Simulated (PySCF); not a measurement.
Identify the compound

An unknown has the formula C2F2O2. Its calculated NMR data are:

13C{1H} NMR (computed): δ 152.2 (C, m).

- GFN2-xTB geometry
- spin–spin couplings from B3LYP/pcJ-1
- GIAO PBE0/pcSseg-1 shieldings
- program: PySCF 2.14.0 with density-fitted response routines
- single conformer, relativity neglected, no solvent model, averaged over atoms made equivalent by symmetry, fast rotation or ring inversion

δ = σ(ref) − σ, references computed at the same level: 13C against TMS.

**Question.** Propose a structure and justify it.

**Answer.** 
1. Rings plus π bonds: 2 (no ring in the answer).
2. 1 carbon signal for 2 carbons: some carbons are equivalent by symmetry or fast rotation.
3. Carbon types of the structure: 2 × C.
4. δC 152.2: carbonyl carbon.

Structure: SMILES O=C(F)C(=O)F.

The data come from this structure; uniqueness wasn't tested.

Common functionals overestimate the size of one-bond C–F couplings by tens of Hz; these are unscaled. Shifts are as computed. Against solution values, carbons near 30 ppm lie about +3 ppm off and those near 130 ppm about +5 ppm. Of 1211 compounds with measured shifts, 218 miss one by over three times the rms of a fit or turn the order of signals round; such compounds aren't used in these exercises.

Wall-clock times with 6 atoms in the input: PBE0/pcSseg-1 NMR shielding, 6.2 s; B3LYP/pcJ-1 indirect spin-spin coupling, 14 s. They ran on one thread (processor not recorded). This isn't a like-for-like benchmark.
